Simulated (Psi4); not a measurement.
# TPSS/def2-SVP run of C3H5Cl (SMILES C=C(C)Cl)

What is the vertical ionisation energy of C3H5Cl at TPSS/def2-SVP? 

The results are computed with Psi4 1.11.

### 1 The system as given

The species is C3H5Cl (9 atoms), meant as a singlet with charge 0. As SMILES, `C=C(C)Cl`. The coordinates come from a PBE0-D4/def2-TZVP relaxation.

Bond lengths: C1–C2 1.323 Å, C2–C3 1.486 Å, C2–Cl4 1.739 Å, C1–H5 1.081 Å, C1–H6 1.083 Å, C3–H7 1.093 Å, C3–H8 1.093 Å, C3–H9 1.091 Å. Some angles: C1–C2–C3 126.4°, C1–C2–Cl4 119.8°, C3–C2–Cl4 113.8°, C2–C1–H5 122.1°, C2–C1–H6 119.5°, C2–C3–H7 110.6°, C2–C3–H8 110.6°, C2–C3–H9 110.3°, H5–C1–H6 118.4°, H7–C3–H8 107.3°.

### 2 The energy at TPSS/def2-SVP

c3h5cl.json reads:

```json
{
 "schema_name": "qcschema_input",
 "schema_version": 1,
 "molecule": {
  "schema_name": "qcschema_molecule",
  "schema_version": 2,
  "symbols": ["C", "C", "C", "Cl", "H", "H", "H", "H", "H"],
  "geometry": [-0.43711255, 2.46091474, -0.89603254, -0.36004952, -0.03705753, -0.80753666, 0.6106461, -1.60065472, 1.31421003, -1.46869514, -1.79866022, -3.35146708, -1.17465376, 3.46691045, -2.51463966, 0.2559634, 3.54917022, 0.69360508, -0.86882048, -2.84923456, 2.03355318, 2.16953787, -2.79807968, 0.68066045, 1.27320298, -0.3933276, 2.84766609],
  "molecular_charge": 0,
  "molecular_multiplicity": 1,
  "fix_symmetry": "c1"
 },
 "driver": "energy",
 "model": {
  "method": "tpss",
  "basis": "def2-SVP"
 },
 "keywords": {
  "reference": "rks",
  "puream": true,
  "e_convergence": 1e-09,
  "d_convergence": 1e-08,
  "scf_type": "pk",
  "dft_radial_points": 99,
  "dft_spherical_points": 590
 }
}
```

Command:

```sh
$ psi4 --qcschema c3h5cl.json -n 1 --memory 2200MB
```

stdout:

```text
[...]
  Running in c1 symmetry.
[...]
  Nuclear repulsion =  149.772381533680829
[...]
  Multiplicity = 1
[...]
  Nalpha       = 20
  Nbeta        = 20
[...]
    Number of basis functions: 85
[...]
   @RKS iter   1:  -576.87707148472998    6.96677e-02   1.03957e-02 ADIIS/DIIS
[...]
   @RKS iter  12:  -577.32211573017048   -5.68434e-13   3.03898e-09 DIIS
[...]
    Orbital Energies [Eh]
    ---------------------
    Doubly Occupied:
       1A   -100.963064     2A    -10.055218     3A    -10.015188
       4A    -10.002065     5A     -9.238006     6A     -7.025153
       7A     -7.014369     8A     -7.013628     9A     -0.812416
      10A     -0.701479    11A     -0.646525    12A     -0.496635
      13A     -0.435547    14A     -0.411779    15A     -0.396740
      16A     -0.353798    17A     -0.338054    18A     -0.306842
      19A     -0.267211    20A     -0.222361
[...]
  @RKS Final Energy:  -577.32211573017048
   => Energetics <=
    Nuclear Repulsion Energy =            149.7723815336808286
    One-Electron Energy =               -1089.0635297178093879
    Two-Electron Energy =                 408.3885910740347072
    DFT Exchange-Correlation Energy =     -46.4195586200765788
    Empirical Dispersion Energy =           0.0000000000000000
    VV10 Nonlocal Energy =                  0.0000000000000000
    Total Energy =                       -577.3221157301704807
[...]
 Multipole Moments:
 ------------------------------------------------------------------------------------
     Multipole            Electronic (a.u.)      Nuclear  (a.u.)        Total (a.u.)
 ------------------------------------------------------------------------------------
 L = 1.  Multiply by 2.5417464519 to convert [e a0] to [Debye]
 Dipole X            :         -2.6677251            2.8962868            0.2285617
 Dipole Y            :         -2.5609030            2.7217043            0.1608012
 Dipole Z            :         -6.0634337            6.5806737            0.5172400
 Magnitude           :                                                    0.5879071
[...]
```

The result, in JSON:

```text
{
 "driver": "energy",
 "model": {
  "method": "tpss",
  "basis": "def2-SVP"
 },
 "success": true,
 "return_result": -577.3221157301705,
 "properties": {
  "calcinfo_nbasis": 85,
  "calcinfo_nmo": 85,
  "calcinfo_nalpha": 20,
  "calcinfo_nbeta": 20,
  "calcinfo_natom": 9,
  "nuclear_repulsion_energy": 149.77238153368083,
  "return_energy": -577.3221157301705,
  "scf_one_electron_energy": -1089.0635297178094,
  "scf_two_electron_energy": 408.3885910740347,
  "scf_xc_energy": -46.41955862007658,
  "scf_dipole_moment": [0.22856166905110076, 0.16080121357019328, 0.5172400386474001],
  "scf_total_energy": -577.3221157301705,
  "scf_iterations": 12
 }
}
```

Wall time 31 s (1 thread of Intel Xeon 6975P-C (Granite Rapids), shared host); peak memory 1.2 GiB.

### 3 The doublet cation

run.py reads:

```python
import psi4

psi4.set_memory('2200 MB')
psi4.set_num_threads(1)
psi4.core.set_output_file('run.log', False)

mol = psi4.geometry("""
1 2
C     -0.231310     1.302260    -0.474160
C     -0.190530    -0.019610    -0.427330
C      0.323140    -0.847030     0.695450
Cl    -0.777200    -0.951810    -1.773520
H     -0.621600     1.834610    -1.330690
H      0.135450     1.878140     0.367040
H     -0.459760    -1.507750     1.076110
H      1.148070    -1.480680     0.360190
H      0.673750    -0.208140     1.506920
symmetry c1
""")

options = {'reference': 'uks', 'puream': True, 'e_convergence': 1e-09, 'd_convergence': 1e-08, 'scf_type': 'pk', 'dft_radial_points': 99, 'dft_spherical_points': 590, 'maxiter': 100}
psi4.set_options(options)

e_tot, wfn = psi4.energy('tpss/def2-SVP', return_wfn=True)
psi4.oeprop(wfn, 'QUADRUPOLE', 'MULLIKEN_CHARGES', 'DIPOLE', title='TPSS')
print(f'tpss/def2-SVP energy: {e_tot:.10f} Eh')
for k, v in sorted(psi4.core.scalar_variables().items()):
    print(f'{k:45s} {v:18.10f}')
```

Command:

```sh
$ python run.py
```

run.log (excerpt; [...] marks lines left out):

```text
[...]
  Running in c1 symmetry.
[...]
  Nuclear repulsion =  149.772381424033114
[...]
  Multiplicity = 2
[...]
  Nalpha       = 20
  Nbeta        = 19
[...]
    Number of basis functions: 85
[...]
   @UKS iter   1:  -576.36132064186518    5.85419e-01   1.13123e-02 DIIS/ADIIS
[...]
   @UKS iter  15:  -576.97968522550843   -1.81899e-12   6.76146e-09 DIIS
[...]
   @S^2 Observed:                7.533920132E-01
[...]
  @UKS Final Energy:  -576.97968522550843
   => Energetics <=
    Nuclear Repulsion Energy =            149.7723814240331137
    One-Electron Energy =               -1078.7755622522408885
    Two-Electron Energy =                 398.1136798406610637
    DFT Exchange-Correlation Energy =     -46.0901842379618074
    Empirical Dispersion Energy =           0.0000000000000000
    VV10 Nonlocal Energy =                  0.0000000000000000
    Total Energy =                       -576.9796852255084332
  UHF NO Occupations:
  HONO-2 :   18  A 1.9995072
  HONO-1 :   19  A 1.9991420
[...]
 Multipole Moments:
 ------------------------------------------------------------------------------------
     Multipole            Electronic (a.u.)      Nuclear  (a.u.)        Total (a.u.)
 ------------------------------------------------------------------------------------
 L = 1.  Multiply by 2.5417464519 to convert [e a0] to [Debye]
 Dipole X            :         -2.5194678            2.8962868            0.3768190
 Dipole Y            :         -1.7849207            2.7217043            0.9367836
 Dipole Z            :         -5.7054311            6.5806737            0.8752426
 Magnitude           :                                                    1.3362655
 L = 2.  Multiply by 1.3450342976 to convert [e a0^2] to [Debye ang]
 Quadrupole XX       :        -54.6435813           34.6468139          -19.9967675
 Quadrupole XY       :        -10.3064394           10.5434481            0.2370087
[...]
  Mulliken Charges: (a.u.)
   Center  Symbol    Alpha    Beta     Spin     Total
[...]
```

On the terminal:

```text
tpss/def2-SVP energy: -576.9796852255 Eh
CURRENT ENERGY                                   -576.9796852255
CURRENT REFERENCE ENERGY                         -576.9796852255
DD SOLVATION ENERGY                                 0.0000000000
DFT FUNCTIONAL TOTAL ENERGY                      -576.9796852255
DFT TOTAL ENERGY                                 -576.9796852255
DFT VV10 ENERGY                                     0.0000000000
DFT XC ENERGY                                     -46.0901842380
GRID ELECTRONS ALPHA                               20.0000003186
GRID ELECTRONS BETA                                19.0000003013
GRID ELECTRONS TOTAL                               39.0000006199
NUCLEAR REPULSION ENERGY                          149.7723814240
ONE-ELECTRON ENERGY                             -1078.7755622522
PCM POLARIZATION ENERGY                             0.0000000000
PE ENERGY                                           0.0000000000
SCF ITERATION ENERGY                             -576.9796852255
SCF ITERATIONS                                     15.0000000000
SCF TOTAL ENERGY                                 -576.9796852255
TWO-ELECTRON ENERGY                               398.1136798407
XC GRID RADIAL POINTS                              99.0000000000
XC GRID SPHERICAL POINTS                          590.0000000000
XC GRID TOTAL POINTS                           492477.0000000000
```

Run time: 55 s. Hardware: 1 thread of Intel Xeon 6975P-C (Granite Rapids), shared host; peak memory 1.2 GiB.

### 4 Results

Level: TPSS/def2-SVP.

| quantity | value |
| --- | --- |
| singlet C3H5Cl: total energy | -577.32212 Eh |
| singlet C3H5Cl: dipole moment | 1.49 D |
| singlet C3H5Cl: HOMO energy | -6.05 eV |
| singlet C3H5Cl: LUMO energy | -0.59 eV |
| singlet C3H5Cl: HOMO–LUMO gap | 5.46 eV |
| doublet cation: total energy | -576.97969 Eh |
| doublet cation: HOMO energy (highest over α and β) | -13.86 eV |
| doublet cation: LUMO energy (lowest over α and β) | -12.54 eV |
| doublet cation: ⟨S²⟩ | 0.753 |
| vertical ionisation energy (to the doublet cation) | 9.318 eV |

**Reading.** The vertical ionisation energy comes to 9.32 eV (215 kcal/mol). −ε(HOMO) before ionisation, 6.05 eV, is 3.27 eV below this ionisation energy. Mulliken charges (doublet cation) run from -0.16 on C2 to +0.22 on C1; they depend strongly on the basis.
